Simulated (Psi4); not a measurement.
# AlSiH5 (AlH2(SiH3)) at B3LYP/def2-SVPD

What is the vertical singlet–triplet gap of AlSiH5 (AlH2(SiH3)) at B3LYP/def2-SVPD? 

Program for the calculation: Psi4 1.11.

2 further runs of the same task are left out: 2 set aside as unsound or not needed.

### Step 1. The system as given

AlSiH5: 7 atoms, total charge 0, spin state singlet. SMILES: `[H][Al]([H])[SiH3]`. Geometry: a GFN2-xTB relaxation, a rough one for these elements and not checked as a minimum.

Bond lengths: Al1–Si4 2.421 Å, Al1–H2 1.567 Å, Al1–H3 1.566 Å, Si4–H5 1.482 Å, Si4–H6 1.482 Å, Si4–H7 1.482 Å. Angles: Al1–Si4–H5 114.1°, Al1–Si4–H6 113.8°, Al1–Si4–H7 116.0°, H2–Al1–Si4 125.8°, H3–Al1–Si4 126.2°, H5–Si4–H6 104.0°, H5–Si4–H7 103.8°, H6–Si4–H7 103.8°, H2–Al1–H3 107.9°.

### Step 2. A single-point energy at B3LYP/def2-SVPD

alh5si.xyz

```xyz
7
AlH5Si
Al     0.688040     1.201700     0.003860
H      2.245410     1.365000     0.056470
H      0.053380     2.633190    -0.016580
Si    -0.517390    -0.897790    -0.016750
H     -1.851430    -0.836410     0.625620
H      0.177610    -1.992690     0.701130
H     -0.795620    -1.472990    -1.353750
```

alh5si.py

```python
import psi4

psi4.set_memory(1600000000)
psi4.set_num_threads(1)
psi4.set_output_file('output.dat', False)

with open('alh5si.xyz') as f:
    atoms = ''.join(f.readlines()[2:])
m = psi4.geometry('0 1\n' + atoms + 'symmetry c1')

options = {'basis': 'def2-SVPD', 'puream': True, 'e_convergence': 1e-09, 'd_convergence': 1e-08, 'scf_type': 'pk', 'dft_radial_points': 99, 'dft_spherical_points': 590}
psi4.set_options(options)

result, w = psi4.energy('b3lyp', return_wfn=True)
print(f'total energy {result:.8f} hartree = {result * 27.211386:.5f} eV')
```

Launch:

```
$ python alh5si.py
```

output.dat:

```text
[...]
  Running in c1 symmetry.
[...]
  Nuclear repulsion =   75.536553792184819
[...]
  Multiplicity = 1
[...]
  Nalpha       = 16
  Nbeta        = 16
[...]
    Number of basis functions: 88
[...]
   @RKS iter   1:  -534.71647854080481   -4.69749e-01   2.80734e-03 DIIS/ADIIS
[...]
   @RKS iter   9:  -534.77021434062783   -3.18323e-12   4.42483e-09 DIIS
[...]
    Orbital Energies [Eh]
    ---------------------
    Doubly Occupied:
       1A    -66.104278     2A    -56.042528     3A     -5.274634
       4A     -4.145266     5A     -3.636320     6A     -3.636232
       7A     -3.635609     8A     -2.706201     9A     -2.697539
      10A     -2.697472    11A     -0.541010    12A     -0.414771
      13A     -0.348937    14A     -0.348111    15A     -0.300917
      16A     -0.287964
[...]
  @RKS Final Energy:  -534.77021434062783
   => Energetics <=
    Nuclear Repulsion Energy =             75.5365537921848187
    One-Electron Energy =                -891.1646362360714875
    Two-Electron Energy =                 314.2488524929869413
    DFT Exchange-Correlation Energy =     -33.3909843897281320
    Empirical Dispersion Energy =           0.0000000000000000
    VV10 Nonlocal Energy =                  0.0000000000000000
    Total Energy =                       -534.7702143406278310
[...]
 Multipole Moments:
 ------------------------------------------------------------------------------------
     Multipole            Electronic (a.u.)      Nuclear  (a.u.)        Total (a.u.)
 ------------------------------------------------------------------------------------
 L = 1.  Multiply by 2.5417464519 to convert [e a0] to [Debye]
 Dipole X            :          1.0436477           -1.0562803           -0.0126326
 Dipole Y            :          1.8459961           -1.8601714           -0.0141753
 Dipole Z            :         -0.0496723            0.0302928           -0.0193795
 Magnitude           :                                                    0.0271309
[...]
```

On the terminal:

```text
total energy -534.77021434 hartree = -14551.83872 eV
```

It took 7.5 s on 1 thread of AMD EPYC 9R45 (Zen 5), shared host; peak memory 0.78 GiB.

### Step 3. The triplet: energy and forces at UB3LYP/def2-SVPD

calc.inp

```
memory 1.6 GB

molecule geom {
  0 3
  Al
  H 1 1.566792
  H 1 1.566006 2 107.93882
  Si 1 2.421021 3 126.21416 2 179.37182
  H 4 1.481914 1 114.1175 3 -29.88858
  H 4 1.48229 5 104.04856 1 124.5524
  H 4 1.481835 5 103.77787 6 108.31647
  units angstrom
  symmetry c1
  no_reorient
  no_com
}

set {
  basis                def2-SVPD
  reference            uks
  puream               true
  e_convergence        1e-09
  d_convergence        1e-08
  scf_type             pk
  dft_radial_points    99
  dft_spherical_points 590
  maxiter              200
}

energy_value = gradient("b3lyp")
```

Launch:

```
$ psi4 -i calc.inp -o calc.out -n 1
```

calc.out, shortened:

```text
[...]
  Running in c1 symmetry.
[...]
  Nuclear repulsion =   75.536560345480197
[...]
  Multiplicity = 3
[...]
  Nalpha       = 17
  Nbeta        = 15
[...]
    Number of basis functions: 88
[...]
   @UKS iter   1:  -534.58486882069860   -3.38140e-01   2.30219e-03 ADIIS/DIIS
[...]
   @UKS iter  15:  -534.62502563127111   -6.36646e-12   3.78461e-09 DIIS
[...]
   @S^2 Observed:                2.002746443E+00
[...]
  @UKS Final Energy:  -534.62502563127111
   => Energetics <=
    Nuclear Repulsion Energy =             75.5365603454801970
    One-Electron Energy =                -890.2085092523210506
    Two-Electron Energy =                 313.3837176115010266
    DFT Exchange-Correlation Energy =     -33.3367943359312520
    Empirical Dispersion Energy =           0.0000000000000000
    VV10 Nonlocal Energy =                  0.0000000000000000
    Total Energy =                       -534.6250256312711144
[...]
 Multipole Moments:
 ------------------------------------------------------------------------------------
     Multipole            Electronic (a.u.)      Nuclear  (a.u.)        Total (a.u.)
 ------------------------------------------------------------------------------------
 L = 1.  Multiply by 2.5417464519 to convert [e a0] to [Debye]
 Dipole X            :          0.1035387           -0.0671047            0.0364340
 Dipole Y            :          1.0269926           -1.7400733           -0.7130808
 Dipole Z            :          0.7283997           -1.2427884           -0.5143887
 Magnitude           :                                                    0.8800042
[...]
  -Total Gradient:
     Atom            X                  Y                   Z
    ------   -----------------  -----------------  -----------------
       1        0.002959728415    -0.027908519953    -0.020045548558
       2       -0.000433876283     0.018061182700    -0.008723685727
       3       -0.000463578756    -0.002783977386     0.019806850848
       4        0.002863947997     0.030944195673     0.021951223067
       5        0.003381465510    -0.013078392249     0.002017827978
       6        0.003356912807    -0.002295985774    -0.012876718184
       7       -0.011664011670    -0.002938111225    -0.002129642248
[...]
```

It took 20 s on 1 thread of AMD EPYC 9R45 (Zen 5), shared host; peak memory 0.78 GiB.

### Step 4. Results

Level: B3LYP/def2-SVPD.

```
                                        quantity          value
                           singlet: total energy  -534.77021 Eh
                          singlet: dipole moment         0.07 D
                            singlet: HOMO energy       -7.84 eV
                            singlet: LUMO energy       -2.38 eV
                          singlet: HOMO–LUMO gap        5.46 eV
                           triplet: total energy  -534.62503 Eh
                          triplet: dipole moment         2.24 D
     triplet: HOMO energy (highest over α and β)       -4.14 eV
                                   triplet: ⟨S²⟩          2.003
               triplet: largest force on an atom     1.956 eV/Å
vertical energy of the triplet above the singlet       3.951 eV
```

At this shape the triplet lies 3.95 eV (381 kJ/mol) above the singlet.
